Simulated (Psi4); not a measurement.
**PBE0/cc-pCVQZ (density fitting, sweep point 7) run of C3H2O (2-cyclopropen-1-one)**

What is the vertical singlet–triplet gap of C3H2O (2-cyclopropen-1-one) at PBE0/cc-pCVQZ (density fitting, sweep point 7)? 

The results are computed with Psi4 1.11.

### Step 1. Starting point

C3H2O has 6 atoms, charge 0, and is taken as a singlet. SMILES: `O=c1cc1`. Geometry: relaxed at PBE0-D4/def2-TZVP.

Bond lengths: O1–C2 1.196 Å, C2–C3 1.424 Å, C2–C4 1.424 Å, C3–C4 1.339 Å, C3–H5 1.083 Å, C4–H6 1.083 Å. Angles: O1–C2–C3 152.0°, O1–C2–C4 152.0°, C3–C2–C4 56.1°, C2–C3–C4 62.0°, C2–C4–C3 62.0°, C2–C3–H5 154.0°, C4–C3–H5 144.1°, C2–C4–H6 154.0°, C3–C4–H6 144.1°.

### Step 2. A single-point energy at PBE0/cc-pCVQZ (density fitting, sweep point 7)

calc.py reads:

```python
import psi4

psi4.set_memory('1600 MB')
psi4.set_num_threads(1)
psi4.set_output_file('c3h2o.out', False)

molecule = psi4.geometry("""
0 1
O     -0.03667958    -3.51632678     1.60968761
C     -0.01523119    -1.46062601     0.66862290
C      1.11323766     0.43348428    -0.87356370
C     -1.09868677     0.96357135     0.23404258
H      2.57327786     1.17769622    -2.09857866
H     -2.53589908     2.40220095     0.45982706
units bohr
symmetry c1
""")

psi4.set_options({
    'puream': True,
    'scf_type': 'df',
    'dft_radial_points': 99,
    'dft_spherical_points': 590,
})

energy_value = psi4.energy('pbe0/cc-pCVQZ')
print('E =', round(energy_value, 9))
for k, v in sorted(psi4.core.scalar_variables().items()):
    print(f'{k:45s} {v:18.10f}')
```

Run with:

```bash
$ python calc.py
```

c3h2o.out:

```text
[...]
  Running in c1 symmetry.
[...]
  Nuclear repulsion =   96.039462989063168
[...]
  Multiplicity = 1
[...]
  Nalpha       = 14
  Nbeta        = 14
[...]
    Number of basis functions: 396
[...]
   @DF-RKS iter   1:  -190.29098589475609   -2.12483e-01   1.81135e-03 ADIIS/DIIS
[...]
   @DF-RKS iter   8:  -190.51158809940890   -1.08673e-08   1.14128e-07 DIIS
[...]
    Orbital Energies [Eh]
    ---------------------
    Doubly Occupied:
       1A    -19.186635     2A    -10.332269     3A    -10.288664
       4A    -10.287730     5A     -1.071864     6A     -0.950680
       7A     -0.626374     8A     -0.607256     9A     -0.491580
      10A     -0.454695    11A     -0.445153    12A     -0.408401
      13A     -0.321692    14A     -0.258380
[...]
  @DF-RKS Final Energy:  -190.51158809940890
   => Energetics <=
    Nuclear Repulsion Energy =             96.0394629890631677
    One-Electron Energy =                -447.8899457257096515
    Two-Electron Energy =                 180.5831046924159864
    DFT Exchange-Correlation Energy =     -19.2442100551783888
    Empirical Dispersion Energy =           0.0000000000000000
    VV10 Nonlocal Energy =                  0.0000000000000000
    Total Energy =                       -190.5115880994088968
[...]
 Multipole Moments:
 ------------------------------------------------------------------------------------
     Multipole            Electronic (a.u.)      Nuclear  (a.u.)        Total (a.u.)
 ------------------------------------------------------------------------------------
 L = 1.  Multiply by 2.5417464519 to convert [e a0] to [Debye]
 Dipole X            :         -0.0128539            0.0287115            0.0158576
 Dipole Y            :         -1.2314558            2.7504424            1.5189866
 Dipole Z            :          0.5637129           -1.2590672           -0.6953543
 Magnitude           :                                                    1.6706554
[...]
```

Standard output:

```text
E = -190.511588099
CURRENT ENERGY                                   -190.5115880994
CURRENT REFERENCE ENERGY                         -190.5115880994
DD SOLVATION ENERGY                                 0.0000000000
DFT FUNCTIONAL TOTAL ENERGY                      -190.5115880994
DFT TOTAL ENERGY                                 -190.5115880994
DFT VV10 ENERGY                                     0.0000000000
DFT XC ENERGY                                     -19.2442100552
GRID ELECTRONS ALPHA                               14.0000000169
GRID ELECTRONS BETA                                14.0000000169
GRID ELECTRONS TOTAL                               28.0000000338
NUCLEAR REPULSION ENERGY                           96.0394629891
ONE-ELECTRON ENERGY                              -447.8899457257
PCM POLARIZATION ENERGY                             0.0000000000
PE ENERGY                                           0.0000000000
SCF ITERATION ENERGY                             -190.5115880994
SCF ITERATIONS                                      8.0000000000
SCF TOTAL ENERGY                                 -190.5115880994
TWO-ELECTRON ENERGY                               180.5831046924
XC GRID RADIAL POINTS                              99.0000000000
XC GRID SPHERICAL POINTS                          590.0000000000
XC GRID TOTAL POINTS                           334833.0000000000
```

It took 67 s on 1 thread of Intel Xeon at 2.70GHz, shared host; peak memory 1.4 GiB.

### Step 3. The triplet, same level

run.py reads:

```python
import psi4

psi4.set_memory(1600000000)
psi4.set_num_threads(1)
psi4.core.set_output_file('run.log', False)

molecule = psi4.geometry("""
0 3
O     -0.03667958    -3.51632678     1.60968761
C     -0.01523119    -1.46062601     0.66862290
C      1.11323766     0.43348428    -0.87356370
C     -1.09868677     0.96357135     0.23404258
H      2.57327786     1.17769622    -2.09857866
H     -2.53589908     2.40220095     0.45982706
units bohr
symmetry c1
""")

psi4.set_options({
    'reference': 'uks',
    'puream': True,
    'scf_type': 'df',
    'dft_radial_points': 99,
    'dft_spherical_points': 590,
    'maxiter': 100,
})

E = psi4.energy("pbe0/cc-pCVQZ")
print(f'pbe0/cc-pCVQZ energy: {E:.10f} Eh')
```

Run with:

```bash
$ python run.py
```

run.log:

```text
[...]
  Running in c1 symmetry.
[...]
  Nuclear repulsion =   96.039462989063168
[...]
  Multiplicity = 3
[...]
  Nalpha       = 15
  Nbeta        = 13
[...]
    Number of basis functions: 396
[...]
   @DF-UKS iter   1:  -190.10648948593894   -2.79864e-02   1.89450e-03 DIIS/ADIIS
[...]
   @DF-UKS iter   9:  -190.37516763610452   -3.98048e-07   3.02301e-07 DIIS
[...]
   @S^2 Observed:                2.020824824E+00
[...]
    Orbital Energies [Eh]
    ---------------------
    Alpha Occupied:
       1A    -19.311550     2A    -10.372823     3A    -10.260458
       4A    -10.259601     5A     -1.172053     6A     -0.961650
       7A     -0.629062     8A     -0.604830     9A     -0.562277
      10A     -0.517165    11A     -0.501197    12A     -0.411120
      13A     -0.369878    14A     -0.339236    15A     -0.128023
    Alpha Virtual:
      16A      0.005933    17A      0.051840    18A      0.067761
      19A      0.079499    20A      0.127255    21A      0.128640
      22A      0.177204    23A      0.188667    24A      0.208475
      25A      0.254388    26A      0.262992    27A      0.268113
[...]
  @DF-UKS Final Energy:  -190.37516763610452
   => Energetics <=
    Nuclear Repulsion Energy =             96.0394629890631677
    One-Electron Energy =                -447.0993117555141225
    Two-Electron Energy =                 179.9025871746043492
    DFT Exchange-Correlation Energy =     -19.2179060442579122
    Empirical Dispersion Energy =           0.0000000000000000
    VV10 Nonlocal Energy =                  0.0000000000000000
    Total Energy =                       -190.3751676361045213
[...]
 Multipole Moments:
 ------------------------------------------------------------------------------------
     Multipole            Electronic (a.u.)      Nuclear  (a.u.)        Total (a.u.)
 ------------------------------------------------------------------------------------
 L = 1.  Multiply by 2.5417464519 to convert [e a0] to [Debye]
 Dipole X            :         -0.0241747            0.0287115            0.0045368
 Dipole Y            :         -2.3172499            2.7504424            0.4331926
 Dipole Z            :          1.0607620           -1.2590672           -0.1983052
 Magnitude           :                                                    0.4764465
[...]
```

Standard output:

```text
pbe0/cc-pCVQZ energy: -190.3751676361 Eh
```

It took 2.1 min on 1 thread of Intel Xeon at 2.70GHz, shared host; peak memory 1.4 GiB.

### Step 4. Outcome

At PBE0/cc-pCVQZ (density fitting, sweep point 7):

```
                                        quantity          value
                           singlet: total energy  -190.51159 Eh
                          singlet: dipole moment         4.25 D
                            singlet: HOMO energy       -7.03 eV
                            singlet: LUMO energy       -1.20 eV
                          singlet: HOMO–LUMO gap        5.83 eV
                           triplet: total energy  -190.37517 Eh
                          triplet: dipole moment         1.21 D
     triplet: HOMO energy (highest over α and β)       -3.48 eV
                                   triplet: ⟨S²⟩          2.021
vertical energy of the triplet above the singlet       3.712 eV
```

In words: At this shape the triplet lies 3.71 eV (86 kcal/mol) above the singlet.
